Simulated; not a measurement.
Program: an electronic-structure code.

The input (input.yaml):

```yaml
crystal:
  periodic: [false, false, false]
  atoms:
    - { symbol: C, position_ang: [-1.120769, 1.018471, -0.503092] }
    - { symbol: C, position_ang: [-0.131524, 0.261101, -0.080852] }
    - { symbol: C, position_ang: [0.341679, -1.128656, 0.282565] }
    - { symbol: C, position_ang: [1.217432, 0.070553, 0.360283] }
    - { symbol: O, position_ang: [2.278691, 0.505791, 0.615548] }
    - { symbol: H, position_ang: [-0.988457, 2.085986, -0.630151] }
    - { symbol: H, position_ang: [-2.093794, 0.601979, -0.735542] }
    - { symbol: H, position_ang: [0.512264, -1.84439, -0.519575] }
    - { symbol: H, position_ang: [-0.01553, -1.570834, 1.210815] }
magnetization:
  spin_polarized: true
  initial_magnetization: 1
basis:
  gaussian: { orbitals: def2-SVP }
hamiltonian:
  xc: hf
neb:
  order_check: false
  images: 9
  f_tol: 0.05
  max_iterations: 8
  initial_path: linear
  final_atoms:
    - { symbol: C, position_ang: [-1.12075452, 1.01840263, -0.50305481] }
    - { symbol: C, position_ang: [-0.13181525, 0.26126345, -0.08065218] }
    - { symbol: C, position_ang: [0.34123789, -1.12875725, 0.28265843] }
    - { symbol: C, position_ang: [1.21714673, 0.07072989, 0.36010274] }
    - { symbol: O, position_ang: [2.27863643, 0.50571262, 0.61506847] }
    - { symbol: H, position_ang: [-2.09401473, 0.60256558, -0.73456263] }
    - { symbol: H, position_ang: [-0.98713999, 2.08526931, -0.63135987] }
    - { symbol: H, position_ang: [0.51146726, -1.84434809, -0.51947755] }
    - { symbol: H, position_ang: [-0.01477181, -1.57083716, 1.21127641] }
```

Command:

```bash
$ dft run input.yaml --threads 1 --pin off --max-ram 2048MiB --backend cpu --events-out ev --progress --plain --runs-dir out
```

Task: What happens when this is run?

Result: The input was rejected before any iteration.

```
Error: a molecule whose nuclei and cores have a total charge of 36 cannot have a net charge of 0 together with 1 unpaired electrons
```

Cost: the run behind this (9 atoms in its input) lasted 0.02 s of wall time on one thread of AMD EPYC 9R45 (Zen 5), with a peak memory of 0.051 GiB. The host was shared, so the time is rough. The program was a development build.
